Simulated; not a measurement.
C₃H₆S, SMILES CCC=S, a rigid torsion scan

Computed with the DFT code, driven from Python.

The cells in order, each with its output:

```python
import dft as az
from ase import Atoms
```

```python
atoms = Atoms(["C", "C", "C", "S", "H", "H", "H", "H", "H", "H"], positions=[
    (-0.5199, 0.9799, 0.0556),
    (-0.2195, -0.4052, 0.4238),
    (0.9246, -0.8787, -0.4089),
    (0.9001, -2.1334, -1.4871),
    (-0.8663, 1.0806, -1.0252),
    (-1.3958, 1.4068, 0.6582),
    (0.3139, 1.6959, 0.1899),
    (-1.05, -1.0339, 0.2898),
    (0.0842, -0.4197, 1.5211),
    (1.9117, -0.3435, -0.2143),
])

# relax first, so that the scan starts from a minimum
first = (
    az.Crystal.molecule_from_ase(atoms).calculation()
    .basis(gaussian="6-31G*")
    .functional("r2scan")
    .relax(force_tolerance=0.02, max_steps=80)
)
atoms.positions = first.run().report["positions_ang"]

start = atoms.get_dihedral(0, 1, 2, 3)
energies = {}
for turn in range(0, 360, 40):
    turned = atoms.copy()
    turned.set_dihedral(0, 1, 2, 3, start + turn, indices=[2, 3, 9])
    model = az.Crystal.molecule_from_ase(turned).calculation().basis(gaussian="6-31G*").functional("r2scan")
    energies[round((start + turn) % 360)] = model.run().report["free_energy_ev"]
floor = min(energies.values())
print("dihedral C0-C1-C2-S3 (deg)   E - E(min) (eV)")
for angle, e in sorted(energies.items()):
    print(f"{angle:8d} {(e - floor):14.3f}  " + "#" * int(30 * (e - floor) / max(max(energies.values()) - floor, 1e-9)))
```

    dihedral C0-C1-C2-S3 (deg)   E - E(min) (eV)
           2          0.038  ############
          42          0.077  ##########################
          82          0.057  ###################
         122          0.023  #######
         162          0.075  #########################
         202          0.057  ###################
         242          0.000
         282          0.059  ####################
         322          0.087  ##############################

The lowest point is at 242° and the highest at 322°, 0.087 eV (8.4 kJ/mol) above it, with the rest of the molecule held.

The scan is rigid and the energies are electronic, in a modest basis. Timing: 61 s on 1 thread of Arm Neoverse V2, on a shared host, peak memory 0.24 GiB.
